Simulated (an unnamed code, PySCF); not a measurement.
System: sum formula Si₂NH₃Cl₄ (charge 0, singlet). 
Coordinates optimised at B3LYP-D3(BJ)/def2-TZVP (unnamed code):
```xyz
10

Cl     2.2985    -0.5977     1.9937
Si     1.4381     0.4799     0.4745
Cl     2.8539     0.6892    -0.9957
N      0.0522    -0.3204    -0.1267
Si    -1.5575     0.2524    -0.1849
Cl    -2.8071    -0.9760     0.8823
Cl    -2.2479     0.2868    -2.1167
H      1.0444     1.8008     0.9694
H      0.2041    -1.2525    -0.4953
H     -1.5993     1.6042     0.3770
```
Charge 0, spin multiplicity 1.


Wanted: enthalpy of formation at 298 K (from the atomisation energy, B3LYP-D3(BJ)/def2-TZVP harmonic zero-point and thermal terms from PySCF, and the atoms' enthalpies of formation in the G2/97 table, which holds older values for B and Si; no spin-orbit terms, and no core term in the frozen-core levels), in kcal/mol. Correlated levels leave the core frozen unless marked. UHF or UKS for open shells. Spin-orbit coupling is left out. No relativistic terms. The coupled-cluster limit lacks core correlation, which all-electron functionals hold. CBS marks a two-point X^-3 extrapolation of the correlation energy; Hartree-Fock from the larger set.

| level | program | enthalpy of formation at 298 K (kcal/mol) |
|---|---|---|
| HF/STO-3G | unnamed code | -61.3 |
| HF/6-31G* | unnamed code | 55.0 |
| HF/cc-pV(T+d)Z | unnamed code | 26.1 |
| BLYP/def2-TZVPD | unnamed code | -159.2 |
| r2SCAN-D4/def2-TZVPD | unnamed code + dftd4 | -199.0 |
| PBE0-D4/def2-TZVP | unnamed code + dftd4 | -193.8 |
| PBE0-D4/def2-TZVPD | unnamed code + dftd4 | -194.0 |

### Question
Estimate the value at CCSD(T)/CBS(cc-pV(T+d)Z,cc-pV(Q+d)Z) as computed with the unnamed code.

### Answer
-201.9 kcal/mol
